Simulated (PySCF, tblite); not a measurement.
# CH4N2, a complex of two parts: NMR shifts, interaction energy, infrared bands, spin-spin couplings and core binding energies

Aim: the NMR shifts, interaction energy, infrared bands, spin-spin couplings and core binding energies of `C` with `N#N`.

Programs: tblite 0.8.0 and PySCF 2.14.0. All values are calculated, for the isolated system unless a continuum is named. Atoms count from 0, parts from 1.

## (1) Starting point

7 atoms, charge 0, multiplicity 1; geometry: rigid parts in contact. Parts: 1 = atoms 0–4, `C`, charge 0; 2 = atoms 5–6, `N#N`, charge 0.

## (2) Bringing the parts together with GFN2-xTB

What the job is given:

```
{"job": {"kind": "dock", "xc": "GFN2-xTB", "basis": "xTB"}, "charge": 0, "multiplicity": 1, "parts": [{"atoms": "0-4", "charge": 0, "multiplicity": 1}, {"atoms": "5-6", "charge": 0, "multiplicity": 1}]}
C      0.000016    -0.000006     0.000066
H     -0.655878    -0.794474    -0.330895
H     -0.387239     0.952207    -0.338861
H      0.053967    -0.003516     1.080829
H      0.989134    -0.154211    -0.411140
N     -1.926721    -2.504262    -0.296487
N     -1.254369    -3.114841     0.320870
```

Method: GFN2-xTB search for minima from random contacts, gas phase.

Started as:

```console
> OMP_NUM_THREADS=1 python cluster_run.py task.json out
```

One launch serves the whole session: the jobs run in the order shown.

The log of the run:

```text
step      E/eV     max force
  0    -270.41606    0.326
  1    -270.41695    0.564
  2    -270.42177    0.350
  3    -270.43422    0.300
  4    -270.43965    0.321
  5    -270.44826    0.323
  6    -270.45638    0.324
  7    -270.46510    0.300
  8    -270.47048    0.219
  9    -270.47283    0.123
 10    -270.47281    0.593
 11    -270.47408    0.101
 12    -270.47454    0.055
 13    -270.47557    0.032
 14    -270.47583    0.072
 15    -270.47596    0.067
 16    -270.47611    0.036
 17    -270.47631    0.034
 18    -270.47653    0.033
 19    -270.47662    0.046
 20    -270.47664    0.034
 21    -270.47667    0.066
 22    -270.47671    0.049
 23    -270.47688    0.044
 24    -270.47721    0.141
 25    -270.47744    0.126
 26    -270.47784    0.045
 27    -270.47784    0.204
 28    -270.47797    0.020
 29    -270.47802    0.013

distinct minima (kcal/mol above the one taken): 0.00
binding energy -0.458 kcal/mol
```

The steps of the relaxation:

```tsv
step	energy from step 0 (eV)	largest force (eV/Å)
0	0.0000	0.3264
1	-0.0009	0.5638
2	-0.0057	0.3507
3	-0.0182	0.2998
4	-0.0236	0.3216
5	-0.0322	0.3227
6	-0.0403	0.3236
7	-0.0490	0.3008
8	-0.0544	0.2182
9	-0.0568	0.1228
10	-0.0567	0.5924
11	-0.0580	0.1008
12	-0.0585	0.0558
13	-0.0595	0.0315
14	-0.0598	0.0721
15	-0.0599	0.0675
16	-0.0600	0.0359
17	-0.0602	0.0333
18	-0.0605	0.0330
19	-0.0606	0.0468
20	-0.0606	0.0340
21	-0.0606	0.0665
22	-0.0607	0.0491
23	-0.0608	0.0440
24	-0.0611	0.1410
25	-0.0614	0.1257
26	-0.0618	0.0447
27	-0.0618	0.2043
28	-0.0619	0.0199
29	-0.0620	0.0126
```

Distances of close pairs at the start and the end, largest changes first:

```tsv
bond	before (Å)	after (Å)	change (Å)
C0–H1	1.082	1.083	+0.001
C0–H3	1.082	1.082	+0.000
C0–H2	1.082	1.082	-0.000
N5–N6	1.098	1.098	+0.000
C0–H4	1.082	1.082	+0.000
```

Contacts between the parts in the structure taken on (a selection, picked against the atoms' radii; other short pairs can be missing):

```tsv
atoms	distance (Å)	kind (by distance and angle)	angle (°)
H1···N5	2.52	weak hydrogen bond	148
```

## (3) Geometry optimisation at PBE0-D3(BJ)/def2-TZVPD

What the job is given:

```
{"job": {"xc": "PBE0", "basis": "def2-TZVPD", "d3": "d3bj", "grid": 2, "kind": "geom", "shake": 0.01}, "charge": 0, "multiplicity": 1, "parts": [{"atoms": "0-4", "charge": 0, "multiplicity": 1}, {"atoms": "5-6", "charge": 0, "multiplicity": 1}]}
C      0.066884     0.109422    -0.021243
H     -0.663421    -0.574950    -0.450854
H     -0.267940     1.139667    -0.299058
H      0.087838     0.034481     1.048628
H      1.034061    -0.071280    -0.424130
N     -1.915522    -2.734688    -0.233715
N     -1.492372    -3.555760     0.381907
```

The log of the run:

```text
step   0  E = -149.91995372  max force = 0.045279
step   1  E = -149.92270603  max force = 0.002999
step   2  E = -149.92279290  max force = 0.001021
step   3  E = -149.92287760  max force = 0.001577
step   4  E = -149.92294398  max force = 0.002199
step   5  E = -149.92301553  max force = 0.001513
step   6  E = -149.92304074  max force = 0.000398
step   7  E = -149.92304454  max force = 0.000094
optimisation converged
```

Run time: 23 s. Hardware: 1 thread of Intel Xeon 6975P-C, shared host; peak memory 0.57 GiB.

The steps of the relaxation:

```tsv
step	energy from step 0 (eV)	largest force component (eV/Å)
0	0.0000	2.3283
1	-0.0749	0.1542
2	-0.0773	0.0525
3	-0.0796	0.0811
4	-0.0814	0.1131
5	-0.0833	0.0778
6	-0.0840	0.0205
7	-0.0841	0.0048
```

Close pairs (by a distance rule), those that changed most:

```tsv
bond	before (Å)	after (Å)	change (Å)
C0–H2	1.118	1.090	-0.029
C0–H4	1.063	1.090	+0.026
N5–N6	1.110	1.089	-0.021
C0–H3	1.073	1.090	+0.017
C0–H1	1.089	1.090	+0.000
```

The next job starts from the end point, and lists it.

```tsv
at the end point	value
point group (found at 0.08 Å tolerance)	C1
rotational constants (GHz, main isotopes)	45.181, 3.007, 2.871
dipole moment (D)	0.01
```

Contacts at the end point (a selection, picked against the atoms' radii; other short pairs can be missing):

```tsv
atoms	distance (Å)	kind (by distance and angle)	angle (°)
H1···N5	3.06	at van der Waals distance	–
```

Against the parts relaxed at this level the binding energy is -0.45 kcal/mol, without counterpoise.

## (4) Nuclear shieldings: PBE0/pcSseg-2

What the job is given:

```
{"job": {"kind": "nmr", "xc": "PBE0", "basis": "pcSseg-2"}, "charge": 0, "multiplicity": 1, "parts": [{"atoms": "0-4", "charge": 0, "multiplicity": 1}, {"atoms": "5-6", "charge": 0, "multiplicity": 1}]}
C      0.105705     0.268449    -0.060174
H     -0.636022    -0.331344    -0.586607
H     -0.098725     1.325495    -0.227925
H      0.057051     0.054238     1.007139
H      1.100294     0.027252    -0.434038
N     -2.012148    -3.055968    -0.317985
N     -1.504109    -3.517172     0.528158
```

With the program's defaults for keys left out, this is: GIAO PBE0/pcSseg-2 NMR shielding, non-relativistic, gas phase.

The log of the run:

```text
coarse grid: 5696 points
cycle   1  E = -149.8940563394  dE = -3.851e-02  |g| = 2.963e-01  |ddm| = 1.668e+00
cycle   2  E = -149.8917982975  dE =  2.258e-03  |g| = 3.092e-01  |ddm| = 3.262e-01
cycle   3  E = -149.9162869993  dE = -2.449e-02  |g| = 1.143e-02  |ddm| = 1.629e-01
cycle   4  E = -149.9163010466  dE = -1.405e-05  |g| = 9.035e-03  |ddm| = 1.522e-02
cycle   5  E = -149.9163110198  dE = -9.973e-06  |g| = 5.425e-03  |ddm| = 5.974e-03
cycle   6  E = -149.9163165302  dE = -5.510e-06  |g| = 2.325e-04  |ddm| = 2.390e-03
final grid: 54680 points
cycle   7  E = -149.9204432873  dE = -4.277e-05  |g| = 5.278e-03  |ddm| = 1.753e-02
cycle   8  E = -149.9204428998  dE =  3.875e-07  |g| = 5.387e-03  |ddm| = 5.994e-03
cycle   9  E = -149.9204497568  dE = -6.857e-06  |g| = 7.006e-04  |ddm| = 2.974e-03
cycle  10  E = -149.9204498211  dE = -6.437e-08  |g| = 4.084e-04  |ddm| = 4.857e-04
cycle  11  E = -149.9204498518  dE = -3.066e-08  |g| = 7.009e-05  |ddm| = 2.040e-04
cycle  12  E = -149.9204498528  dE = -9.898e-10  |g| = 2.654e-06  |ddm| = 4.506e-05
converged SCF energy = -149.9204498528

GIAO shielding tensors (ppm)
atom      isotropic    diamagn.    paramagn.     s11        s22        s33       span
  0 C      191.045     246.078     -55.033    190.039    190.945    192.151      2.111
  1 H       31.215      33.003      -1.788     27.658     28.276     37.713     10.055
  2 H       31.259      31.059       0.200     27.903     28.034     37.838      9.935
  3 H       31.257      32.191      -0.933     27.851     28.603     37.318      9.467
  4 H       31.242      31.564      -0.321     27.817     28.331     37.580      9.763
  5 N      -86.745     325.868    -412.612   -301.046   -298.459    339.271    640.317
  6 N      -87.287     324.890    -412.176   -300.975   -299.350    338.465    639.440

== part 1 alone, relaxed ==
coarse grid: 3568 points
cycle   1  E = -40.4547523615  dE = -1.879e-01  |g| = 2.814e-01  |ddm| = 1.166e+00
cycle   2  E = -40.4512702071  dE =  3.482e-03  |g| = 3.057e-01  |ddm| = 3.107e-01
cycle   3  E = -40.4753144731  dE = -2.404e-02  |g| = 1.862e-03  |ddm| = 1.554e-01
cycle   4  E = -40.4753153434  dE = -8.703e-07  |g| = 1.778e-04  |ddm| = 2.503e-03
final grid: 32696 points
cycle   5  E = -40.4756834822  dE = -3.161e-05  |g| = 4.545e-03  |ddm| = 1.129e-02
cycle   6  E = -40.4756825870  dE =  8.952e-07  |g| = 4.928e-03  |ddm| = 4.618e-03
cycle   7  E = -40.4756885337  dE = -5.947e-06  |g| = 3.402e-05  |ddm| = 2.411e-03
cycle   8  E = -40.4756885340  dE = -3.439e-10  |g| = 7.651e-06  |ddm| = 4.878e-05
converged SCF energy = -40.4756885340

GIAO shielding tensors (ppm)
atom      isotropic    diamagn.    paramagn.     s11        s22        s33       span
  0 C      191.666     244.002     -52.337    191.665    191.666    191.666      0.001
  1 H       31.312      29.980       1.332     28.112     28.112     37.713      9.601
  2 H       31.312      29.981       1.331     28.112     28.112     37.713      9.601
  3 H       31.312      29.980       1.332     28.112     28.112     37.713      9.601
  4 H       31.312      29.980       1.332     28.112     28.112     37.713      9.601

== part 2 alone, relaxed ==
coarse grid: 2128 points
cycle   1  E = -109.4391100529  dE =  1.476e-01  |g| = 9.103e-02  |ddm| = 1.189e+00
cycle   2  E = -109.4403769253  dE = -1.267e-03  |g| = 4.016e-02  |ddm| = 9.735e-02
cycle   3  E = -109.4406790254  dE = -3.021e-04  |g| = 9.056e-03  |ddm| = 4.898e-02
cycle   4  E = -109.4406951769  dE = -1.615e-05  |g| = 4.828e-04  |ddm| = 7.625e-03
cycle   5  E = -109.4406952137  dE = -3.680e-08  |g| = 8.771e-05  |ddm| = 7.416e-04
final grid: 21984 points
cycle   6  E = -109.4445578274  dE = -9.901e-06  |g| = 2.251e-03  |ddm| = 8.755e-03
cycle   7  E = -109.4445584356  dE = -6.082e-07  |g| = 1.499e-03  |ddm| = 3.624e-03
cycle   8  E = -109.4445588925  dE = -4.569e-07  |g| = 2.389e-05  |ddm| = 1.534e-03
cycle   9  E = -109.4445588926  dE = -7.472e-11  |g| = 6.590e-06  |ddm| = 3.284e-05
converged SCF energy = -109.4445588926

GIAO shielding tensors (ppm)
atom      isotropic    diamagn.    paramagn.     s11        s22        s33       span
  0 N      -86.685     325.179    -411.864   -300.001   -300.000    339.946    639.946
  1 N      -86.685     325.179    -411.864   -300.001   -300.000    339.946    639.946
```

Run time: 7.4 s. Hardware: 1 thread of Intel Xeon 6975P-C, shared host; peak memory 0.59 GiB.

No reference compound was run at this level, so shieldings alone are listed.

```tsv
atoms	environment	σ (ppm)
C0	carbon bonded to 4 H	191.0
H1	hydrogen on a carbon	31.22
H4	hydrogen on a carbon	31.24
H3	hydrogen on a carbon	31.26
H2	hydrogen on a carbon	31.26
N6	nitrogen bonded to N	-87.3
N5	nitrogen bonded to N	-86.7
```

Charges from the same density, by scheme (e):

```tsv
atoms	Mulliken	IAO	Hirshfeld	ESP fit
C0	-0.13	-0.61	-0.18	-0.47
N5	-0.01	0.00	0.01	0.01
N6	0.01	0.00	0.00	-0.01
```

Mayer bond orders: N5–N6 2.72.

What binding changes (parts relaxed alone, same level, their own basis):

```tsv
atom	σ alone (ppm)	σ in the cluster	shift on binding (ppm)
C0	191.67	191.04	+0.62
N6	-86.69	-87.29	+0.60
N5	-86.69	-86.74	+0.06
H1	31.31	31.22	+0.10
H4	31.31	31.24	+0.07
H3	31.31	31.26	+0.05
H2	31.31	31.26	+0.05
```

## (5) Coupled-cluster interaction energy: CCSD(T) and MP2

What the job is given:

```
{"job": {"kind": "intercc", "basis": "aug-cc-pVDZ", "basis_mid": "aug-cc-pVTZ", "basis_large": "aug-cc-pVQZ"}, "charge": 0, "multiplicity": 1, "parts": [{"atoms": "0-4", "charge": 0, "multiplicity": 1}, {"atoms": "5-6", "charge": 0, "multiplicity": 1}]}
C      0.105705     0.268449    -0.060174
H     -0.636022    -0.331344    -0.586607
H     -0.098725     1.325495    -0.227925
H      0.057051     0.054238     1.007139
H      1.100294     0.027252    -0.434038
N     -2.012148    -3.055968    -0.317985
N     -1.504109    -3.517172     0.528158
```

Level: CCSD(T)/aug-cc-pVDZ and MP2/aug-cc-pVTZ, aug-cc-pVQZ counterpoise interaction energy, frozen core, gas phase.

The log of the run:

```text
part 1, own basis, geometry of the cluster
final grid: 32696 points
cycle   1  E = -40.2056389815  dE = -1.767e-01  |g| = 1.540e-01  |ddm| = 3.624e+00
cycle   2  E = -40.2129920919  dE = -7.353e-03  |g| = 3.648e-02  |ddm| = 3.449e-01
cycle   3  E = -40.2135487192  dE = -5.566e-04  |g| = 4.966e-03  |ddm| = 8.411e-02
cycle   4  E = -40.2135587465  dE = -1.003e-05  |g| = 1.590e-03  |ddm| = 1.110e-02
cycle   5  E = -40.2135598319  dE = -1.085e-06  |g| = 2.316e-04  |ddm| = 4.234e-03
cycle   6  E = -40.2135598678  dE = -3.591e-08  |g| = 2.823e-05  |ddm| = 1.170e-03
cycle   7  E = -40.2135598682  dE = -4.174e-10  |g| = 1.279e-06  |ddm| = 9.966e-05
converged SCF energy = -40.2135598682

part 2, own basis, geometry of the cluster
final grid: 21984 points
cycle   1  E = -108.9653044977  dE =  7.680e-02  |g| = 2.933e-01  |ddm| = 2.639e+00
cycle   2  E = -108.9844817787  dE = -1.918e-02  |g| = 9.146e-02  |ddm| = 5.312e-01
cycle   3  E = -108.9859530022  dE = -1.471e-03  |g| = 1.585e-02  |ddm| = 1.263e-01
cycle   4  E = -108.9860490490  dE = -9.605e-05  |g| = 1.928e-03  |ddm| = 3.858e-02
cycle   5  E = -108.9860501351  dE = -1.086e-06  |g| = 1.977e-04  |ddm| = 4.670e-03
cycle   6  E = -108.9860501554  dE = -2.030e-08  |g| = 4.490e-05  |ddm| = 5.101e-04
cycle   7  E = -108.9860501565  dE = -1.129e-09  |g| = 4.586e-06  |ddm| = 1.515e-04
cycle   8  E = -108.9860501565  dE = -7.930e-12  |g| = 3.125e-07  |ddm| = 1.923e-05
converged SCF energy = -108.9860501565

part 1, own basis, relaxed alone
final grid: 32696 points
cycle   1  E = -40.2056378138  dE = -1.768e-01  |g| = 1.540e-01  |ddm| = 3.624e+00
cycle   2  E = -40.2129910608  dE = -7.353e-03  |g| = 3.648e-02  |ddm| = 3.449e-01
cycle   3  E = -40.2135477030  dE = -5.566e-04  |g| = 4.971e-03  |ddm| = 8.411e-02
cycle   4  E = -40.2135577375  dE = -1.003e-05  |g| = 1.591e-03  |ddm| = 1.110e-02
cycle   5  E = -40.2135588254  dE = -1.088e-06  |g| = 2.316e-04  |ddm| = 4.238e-03
cycle   6  E = -40.2135588613  dE = -3.591e-08  |g| = 2.824e-05  |ddm| = 1.170e-03
cycle   7  E = -40.2135588617  dE = -4.173e-10  |g| = 1.279e-06  |ddm| = 9.967e-05
converged SCF energy = -40.2135588617

part 2, own basis, relaxed alone
final grid: 21984 points
cycle   1  E = -108.9652958343  dE =  7.667e-02  |g| = 2.933e-01  |ddm| = 2.639e+00
cycle   2  E = -108.9844757418  dE = -1.918e-02  |g| = 9.147e-02  |ddm| = 5.313e-01
cycle   3  E = -108.9859472042  dE = -1.471e-03  |g| = 1.585e-02  |ddm| = 1.263e-01
cycle   4  E = -108.9860432676  dE = -9.606e-05  |g| = 1.928e-03  |ddm| = 3.859e-02
cycle   5  E = -108.9860443538  dE = -1.086e-06  |g| = 1.977e-04  |ddm| = 4.670e-03
cycle   6  E = -108.9860443741  dE = -2.030e-08  |g| = 4.490e-05  |ddm| = 5.101e-04
cycle   7  E = -108.9860443752  dE = -1.128e-09  |g| = 4.587e-06  |ddm| = 1.515e-04
cycle   8  E = -108.9860443752  dE = -8.356e-12  |g| = 3.126e-07  |ddm| = 1.923e-05
converged SCF energy = -108.9860443752

cluster
final grid: 5696 points
cycle   1  E = -149.1993474339  dE = -1.106e-04  |g| = 2.297e-03  |ddm| = 3.077e-01
cycle   2  E = -149.1993494417  dE = -2.008e-06  |g| = 7.607e-04  |ddm| = 3.286e-02
cycle   3  E = -149.1993495368  dE = -9.514e-08  |g| = 5.769e-04  |ddm| = 3.871e-03
cycle   4  E = -149.1993495996  dE = -6.276e-08  |g| = 3.788e-05  |ddm| = 1.163e-03
cycle   5  E = -149.1993496006  dE = -1.034e-09  |g| = 1.401e-05  |ddm| = 1.796e-04
cycle   6  E = -149.1993496007  dE = -1.317e-10  |g| = 5.854e-06  |ddm| = 4.102e-05
converged SCF energy = -149.1993496007

part 1 in the basis of the cluster
final grid: 5696 points
cycle   1  E = -40.2135655693  dE = -5.636e-06  |g| = 4.084e-04  |ddm| = 1.482e-01
cycle   2  E = -40.2135656521  dE = -8.283e-08  |g| = 5.536e-05  |ddm| = 1.704e-02
cycle   3  E = -40.2135656539  dE = -1.800e-09  |g| = 3.620e-06  |ddm| = 2.426e-03
cycle   4  E = -40.2135656539  dE = -7.979e-12  |g| = 6.647e-07  |ddm| = 5.744e-05
converged SCF energy = -40.2135656539

part 2 in the basis of the cluster
final grid: 5696 points
cycle   1  E = -108.9861238048  dE = -7.351e-05  |g| = 1.752e-03  |ddm| = 2.730e-01
cycle   2  E = -108.9861248044  dE = -9.997e-07  |g| = 2.272e-04  |ddm| = 2.894e-02
cycle   3  E = -108.9861248255  dE = -2.110e-08  |g| = 1.957e-05  |ddm| = 4.066e-03
cycle   4  E = -108.9861248257  dE = -1.610e-10  |g| = 1.162e-05  |ddm| = 1.509e-04
converged SCF energy = -108.9861248257

Interaction energy (kcal/mol)
  counterpoise       -0.328
  uncorrected        -0.502
  dispersion part     0.000
  deformation         0.003
  binding            -0.326

Decomposition of the uncorrected value (kcal/mol)
  electrostatic      -0.104
  Pauli               0.339
  orbital            -0.071
  dispersion          0.000
  correlation        -0.666

Charge of each part in the cluster: -0.000 0.000
part 1, own basis, geometry of the cluster
final grid: 32696 points
cycle   1  E = -40.2081937735  dE = -1.779e-01  |g| = 1.555e-01  |ddm| = 3.681e+00
cycle   2  E = -40.2156052545  dE = -7.411e-03  |g| = 3.686e-02  |ddm| = 2.923e-01
cycle   3  E = -40.2161693192  dE = -5.641e-04  |g| = 4.827e-03  |ddm| = 8.001e-02
cycle   4  E = -40.2161792249  dE = -9.906e-06  |g| = 1.552e-03  |ddm| = 1.261e-02
cycle   5  E = -40.2161802362  dE = -1.011e-06  |g| = 2.372e-04  |ddm| = 4.892e-03
cycle   6  E = -40.2161802730  dE = -3.680e-08  |g| = 2.863e-05  |ddm| = 1.527e-03
cycle   7  E = -40.2161802735  dE = -4.382e-10  |g| = 1.323e-06  |ddm| = 1.072e-04
converged SCF energy = -40.2161802735

part 2, own basis, geometry of the cluster
final grid: 21984 points
cycle   1  E = -108.9724649743  dE =  7.417e-02  |g| = 2.931e-01  |ddm| = 2.702e+00
cycle   2  E = -108.9913823253  dE = -1.892e-02  |g| = 9.267e-02  |ddm| = 5.049e-01
cycle   3  E = -108.9928577378  dE = -1.475e-03  |g| = 1.613e-02  |ddm| = 1.180e-01
cycle   4  E = -108.9929551917  dE = -9.745e-05  |g| = 2.090e-03  |ddm| = 3.692e-02
cycle   5  E = -108.9929564428  dE = -1.251e-06  |g| = 2.044e-04  |ddm| = 4.579e-03
cycle   6  E = -108.9929564642  dE = -2.142e-08  |g| = 4.629e-05  |ddm| = 4.824e-04
cycle   7  E = -108.9929564654  dE = -1.150e-09  |g| = 4.910e-06  |ddm| = 1.254e-04
cycle   8  E = -108.9929564654  dE = -1.020e-11  |g| = 3.845e-07  |ddm| = 1.213e-05
converged SCF energy = -108.9929564654

part 1, own basis, relaxed alone
final grid: 32696 points
cycle   1  E = -40.2081925201  dE = -1.780e-01  |g| = 1.555e-01  |ddm| = 3.681e+00
cycle   2  E = -40.2156041296  dE = -7.412e-03  |g| = 3.686e-02  |ddm| = 2.923e-01
cycle   3  E = -40.2161682086  dE = -5.641e-04  |g| = 4.832e-03  |ddm| = 8.000e-02
cycle   4  E = -40.2161781204  dE = -9.912e-06  |g| = 1.553e-03  |ddm| = 1.261e-02
cycle   5  E = -40.2161791344  dE = -1.014e-06  |g| = 2.372e-04  |ddm| = 4.898e-03
cycle   6  E = -40.2161791712  dE = -3.681e-08  |g| = 2.864e-05  |ddm| = 1.527e-03
cycle   7  E = -40.2161791717  dE = -4.384e-10  |g| = 1.323e-06  |ddm| = 1.072e-04
converged SCF energy = -40.2161791717

part 2, own basis, relaxed alone
final grid: 21984 points
cycle   1  E = -108.9724559642  dE =  7.404e-02  |g| = 2.932e-01  |ddm| = 2.702e+00
cycle   2  E = -108.9913759488  dE = -1.892e-02  |g| = 9.268e-02  |ddm| = 5.049e-01
cycle   3  E = -108.9928516054  dE = -1.476e-03  |g| = 1.613e-02  |ddm| = 1.180e-01
cycle   4  E = -108.9929490762  dE = -9.747e-05  |g| = 2.090e-03  |ddm| = 3.692e-02
cycle   5  E = -108.9929503275  dE = -1.251e-06  |g| = 2.044e-04  |ddm| = 4.579e-03
cycle   6  E = -108.9929503489  dE = -2.142e-08  |g| = 4.629e-05  |ddm| = 4.824e-04
cycle   7  E = -108.9929503501  dE = -1.150e-09  |g| = 4.910e-06  |ddm| = 1.254e-04
cycle   8  E = -108.9929503501  dE = -9.891e-12  |g| = 3.845e-07  |ddm| = 1.213e-05
converged SCF energy = -108.9929503501

cluster
final grid: 5696 points
cycle   1  E = -149.2088210560  dE = -5.680e-05  |g| = 1.759e-03  |ddm| = 2.598e-01
cycle   2  E = -149.2088224198  dE = -1.364e-06  |g| = 7.304e-04  |ddm| = 2.748e-02
cycle   3  E = -149.2088225209  dE = -1.011e-07  |g| = 4.598e-04  |ddm| = 3.152e-03
cycle   4  E = -149.2088225639  dE = -4.300e-08  |g| = 3.531e-05  |ddm| = 1.304e-03
cycle   5  E = -149.2088225647  dE = -8.226e-10  |g| = 1.449e-05  |ddm| = 1.544e-04
converged SCF energy = -149.2088225647

part 1 in the basis of the cluster
final grid: 5696 points
cycle   1  E = -40.2161830775  dE = -2.746e-06  |g| = 2.672e-04  |ddm| = 1.768e-01
cycle   2  E = -40.2161831130  dE = -3.542e-08  |g| = 3.403e-05  |ddm| = 1.861e-02
cycle   3  E = -40.2161831137  dE = -6.988e-10  |g| = 1.951e-06  |ddm| = 2.475e-03
converged SCF energy = -40.2161831137

part 2 in the basis of the cluster
final grid: 5696 points
cycle   1  E = -108.9929789991  dE = -2.239e-05  |g| = 9.338e-04  |ddm| = 1.879e-01
cycle   2  E = -108.9929793370  dE = -3.380e-07  |g| = 1.300e-04  |ddm| = 1.985e-02
cycle   3  E = -108.9929793449  dE = -7.863e-09  |g| = 9.554e-06  |ddm| = 2.857e-03
cycle   4  E = -108.9929793450  dE = -5.227e-11  |g| = 2.078e-06  |ddm| = 1.077e-04
converged SCF energy = -108.9929793450

Interaction energy (kcal/mol)
  counterpoise       -0.343
  uncorrected        -0.422
  dispersion part     0.000
  deformation         0.002
  binding            -0.341

Decomposition of the uncorrected value (kcal/mol)
  electrostatic      -0.105
  Pauli               0.339
  orbital            -0.037
  dispersion          0.000
  correlation        -0.619

Charge of each part in the cluster: -0.000 0.000
part 1 in the basis of the cluster: E(HF) = -40.199661988  E2 = -0.168016366  E(CCSD corr) = -0.191363135  (T) = -0.004504272
part 2 in the basis of the cluster: E(HF) = -108.961613004  E2 = -0.314984993  E(CCSD corr) = -0.318208082  (T) = -0.013177089
cluster: E(HF) = -149.160937235  E2 = -0.483790130  E(CCSD corr) = -0.510209070  (T) = -0.017786698

Counterpoise interaction energy (kcal/mol)
  hf_small                   0.212
  mp2_small                 -0.283
  ccsd_small                -0.188
  ccsdt_small               -0.254
  hf_large                   0.213
  mp2_large                 -0.343
  hf_middle                  0.214
  mp2_middle                -0.329
  scs_mp2_large             -0.224
  mp2_limit                 -0.354
  ccsdt_less_mp2             0.029
  ccsdt_limit_estimate      -0.325
  bsse_mp2_large             0.079
```

It took 53 s on 1 thread of Intel Xeon 6975P-C, shared host; peak memory 1.4 GiB.

Contacts at this geometry (a selection, picked against the atoms' radii; other short pairs can be missing):

```tsv
atoms	distance (Å)	kind (by distance and angle)	angle (°)
H1···N5	3.06	at van der Waals distance	–
```

Differences are taken before rounding.

```tsv
method	interaction energy (kcal/mol)	from CCSD(T), limit estimate (kcal/mol)
HF/aug-cc-pVDZ	0.21	+0.54
MP2/aug-cc-pVDZ	-0.28	+0.04
CCSD/aug-cc-pVDZ	-0.19	+0.14
CCSD(T)/aug-cc-pVDZ	-0.25	+0.07
HF/aug-cc-pVQZ	0.21	+0.54
MP2/aug-cc-pVQZ	-0.34	-0.02
SCS-MP2/aug-cc-pVQZ	-0.22	+0.10
MP2, extrapolated	-0.35	-0.03
CCSD(T), limit estimate	-0.33	0
```

[end of part 1 of 3]
